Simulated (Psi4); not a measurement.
# r2SCAN/cc-pVDZ run of C2ClF3 (chlorotrifluoroethylene)

What is the energy change on altering one bond length of C2ClF3 (chlorotrifluoroethylene) at r2SCAN/cc-pVDZ? 

Program for the calculation: Psi4 1.11.

### 1 The system as given

C2ClF3: 6 atoms, total charge 0, spin state singlet. As SMILES, `FC(F)=C(F)Cl`. Geometry: relaxed at PBE0-D4/def2-TZVP.

Bond lengths: F1–C2 1.308 Å, C2–F3 1.307 Å, C2–C4 1.324 Å, C4–F5 1.324 Å, C4–Cl6 1.693 Å. Angles: F1–C2–F3 112.6°, F1–C2–C4 123.3°, F3–C2–C4 124.1°, C2–C4–F5 120.3°, C2–C4–Cl6 123.9°, F5–C4–Cl6 115.8°.

### 2 A single-point energy at r2SCAN/cc-pVDZ

File input.inp:

```
memory 2.2 GB

molecule m {
  0 1
  F
  C 1 1.308474
  F 2 1.306727 1 112.56842
  C 2 1.324154 3 124.08591 1 179.99759
  F 4 1.324339 2 120.28642 3 -179.99774
  Cl 4 1.6928 2 123.92182 3 -0.00394
  symmetry c1
  no_reorient
  no_com
}

set globals {
  basis cc-pVDZ
  reference rks
  puream true
  e_convergence 1e-09
  d_convergence 1e-08
  scf_type pk
  dft_radial_points 99
  dft_spherical_points 590
}

e_tot, wfn = energy("r2scan", return_wfn=True)
```

On the command line:

```console
$ psi4 -n 1 input.inp input.out
```

input.out, shortened:

```text
[...]
  Running in c1 symmetry.
[...]
  Nuclear repulsion =  295.745219132452348
[...]
  Multiplicity = 1
[...]
  Nalpha       = 28
  Nbeta        = 28
[...]
    Number of basis functions: 88
[...]
   @RKS iter   1:  -835.64316469116989    9.95925e-02   4.42433e-03 ADIIS/DIIS
[...]
   @RKS iter  13:  -835.71185871253908   -1.47793e-12   1.16249e-09 DIIS
[...]
    Orbital Energies [Eh]
    ---------------------
    Doubly Occupied:
       1A   -101.242033     2A    -24.565473     3A    -24.563947
       4A    -24.550071     5A    -10.227700     6A    -10.192420
       7A     -9.406364     8A     -7.152214     9A     -7.141214
      10A     -7.141070    11A     -1.278280    12A     -1.231043
      13A     -1.218084    14A     -0.873599    15A     -0.749248
      16A     -0.617686    17A     -0.569707    18A     -0.556664
      19A     -0.512056    20A     -0.490482    21A     -0.451451
      22A     -0.434499    23A     -0.421808    24A     -0.404281
      25A     -0.384374    26A     -0.344507    27A     -0.324227
      28A     -0.224567
[...]
  @RKS Final Energy:  -835.71185871253908
   => Energetics <=
    Nuclear Repulsion Energy =            295.7452191324523483
    One-Electron Energy =               -1743.2845898753846541
    Two-Electron Energy =                 682.1671917940027470
    DFT Exchange-Correlation Energy =     -70.3396797636095386
    Empirical Dispersion Energy =           0.0000000000000000
    VV10 Nonlocal Energy =                  0.0000000000000000
    Total Energy =                       -835.7118587125390832
[...]
 Multipole Moments:
 ------------------------------------------------------------------------------------
     Multipole            Electronic (a.u.)      Nuclear  (a.u.)        Total (a.u.)
 ------------------------------------------------------------------------------------
 L = 1.  Multiply by 2.5417464519 to convert [e a0] to [Debye]
 Dipole X            :          0.0000382           -0.0000337            0.0000045
 Dipole Y            :         -0.4214039            0.3110071           -0.1103968
 Dipole Z            :         -0.9692333            1.0201829            0.0509496
 Magnitude           :                                                    0.1215867
[...]
```

Run time: 28 s. Hardware: 1 thread of Intel Xeon 6975P-C (Granite Rapids), shared host; peak memory 1.3 GiB.

### 3 The distorted shape, same level

File calc.inp:

```
memory 2.2 GB

molecule {
  0 1
  F      0.585555    -1.677065     0.217926
  C     -0.254195    -0.680415     0.334596
  F     -1.340765    -1.013045     0.979776
  C     -0.020325     0.529085    -0.150994
  F      1.278540     0.821980    -0.890380
  Cl    -1.095955     1.828445    -0.008674
  symmetry c1
}

set {
  basis cc-pVDZ
  puream true
  e_convergence 1e-09
  d_convergence 1e-08
  scf_type pk
  dft_radial_points 99
  dft_spherical_points 590
}

energy_value, wavefunction = energy('r2scan', return_wfn=True)
```

On the command line:

```console
$ psi4 -i calc.inp -o calc.out -n 1
```

calc.out, shortened:

```text
[...]
  Running in c1 symmetry.
[...]
  Nuclear repulsion =  288.950452344180235
[...]
  Multiplicity = 1
[...]
  Nalpha       = 28
  Nbeta        = 28
[...]
    Number of basis functions: 88
[...]
   @RKS iter   1:  -835.62661771606952   -9.84403e-02   4.38064e-03 DIIS/ADIIS
[...]
   @RKS iter  13:  -835.69420628759735   -6.82121e-13   1.15956e-09 DIIS
[...]
    Orbital Energies [Eh]
    ---------------------
    Doubly Occupied:
       1A   -101.254618     2A    -24.579108     3A    -24.571883
       4A    -24.521169     5A    -10.245406     6A    -10.199392
       7A     -9.418202     8A     -7.164278     9A     -7.153224
      10A     -7.152688    11A     -1.288320    12A     -1.229259
      13A     -1.143242    14A     -0.884143    15A     -0.756465
      16A     -0.622053    17A     -0.574458    18A     -0.528178
      19A     -0.517442    20A     -0.468897    21A     -0.435102
      22A     -0.431331    23A     -0.411517    24A     -0.404572
      25A     -0.364524    26A     -0.346488    27A     -0.330444
      28A     -0.239237
[...]
  @RKS Final Energy:  -835.69420628759735
   => Energetics <=
    Nuclear Repulsion Energy =            288.9504523441802348
    One-Electron Energy =               -1729.7844672498538330
    Two-Electron Energy =                 675.3821128469323867
    DFT Exchange-Correlation Energy =     -70.2423042288562129
    Empirical Dispersion Energy =           0.0000000000000000
    VV10 Nonlocal Energy =                  0.0000000000000000
    Total Energy =                       -835.6942062875973534
[...]
 Multipole Moments:
 ------------------------------------------------------------------------------------
     Multipole            Electronic (a.u.)      Nuclear  (a.u.)        Total (a.u.)
 ------------------------------------------------------------------------------------
 L = 1.  Multiply by 2.5417464519 to convert [e a0] to [Debye]
 Dipole X            :          0.0989060           -0.5135108           -0.4146048
 Dipole Y            :         -1.0561709            0.9486434           -0.1075275
 Dipole Z            :          0.2723068           -0.0320281            0.2402787
 Magnitude           :                                                    0.4911142
[...]
```

It took 28 s on 1 thread of Intel Xeon 6975P-C (Granite Rapids), shared host; peak memory 1.3 GiB.

### 4 Summary of results

At r2SCAN/cc-pVDZ:

| quantity | value |
| --- | --- |
| first shape: total energy | -835.71186 Eh |
| first shape: dipole moment | 0.31 D |
| first shape: HOMO energy | -6.11 eV |
| first shape: LUMO energy | -0.24 eV |
| first shape: HOMO–LUMO gap | 5.88 eV |
| distorted shape: total energy | -835.69421 Eh |
| distorted shape: dipole moment | 1.25 D |
| distorted shape: HOMO energy | -6.51 eV |
| distorted shape: LUMO energy | -1.18 eV |
| distorted shape: HOMO–LUMO gap | 5.33 eV |
| energy change with the C4–F5 bond stretched from 1.324 to 1.523 Å | 0.480 eV |

In words: With the C4–F5 bond stretched from 1.324 to 1.523 Å the energy rises by 0.48 eV (46.3 kJ/mol). The first shape isn't relaxed at this level, so the change isn't measured from a minimum.
